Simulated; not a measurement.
Pulling on the F1–F2 bond in F2 (multiplicity 1 held). Energies count from the point at 1.396 Å.


Restricted levels (R-, RO-) in cc, def2 and unpolarised 6-31G sets keep to the state of the molecule at rest. U- levels take the lowest unrestricted solution at each point, which mixes spins at long bonds. Curves can end on different states.

Correlated levels freeze the cores.

Codes used: the program with Gaussian orbitals. Values without a source in brackets are computed.

Problem. One of these levels gives 1.650 eV for the energy at R = 5.586 Å. Which?
A) R-HF/cc-pVTZ
B) R-PBE/cc-pVTZ
C) R-CCSD(T)/cc-pVTZ
D) U-B3LYP/cc-pVTZ

Solution. D, U-B3LYP/cc-pVTZ. The others give 9.630 (R-HF/cc-pVTZ), 4.409 (R-PBE/cc-pVTZ), 0.320 (R-CCSD(T)/cc-pVTZ). At so long a bond restricted CCSD(T) has turned over and lies far too low: its value is a failure of the method, not the bond's true energy.

Doubts at one or more of the structures used: a restricted determinant that unrestricted orbitals would lower (R-HF/cc-pVTZ, R-PBE/cc-pVTZ, R-CCSD(T)/cc-pVTZ); a spin-contaminated determinant (U-B3LYP/cc-pVTZ); other coupled-cluster roots lie near (R-CCSD(T)/cc-pVTZ).
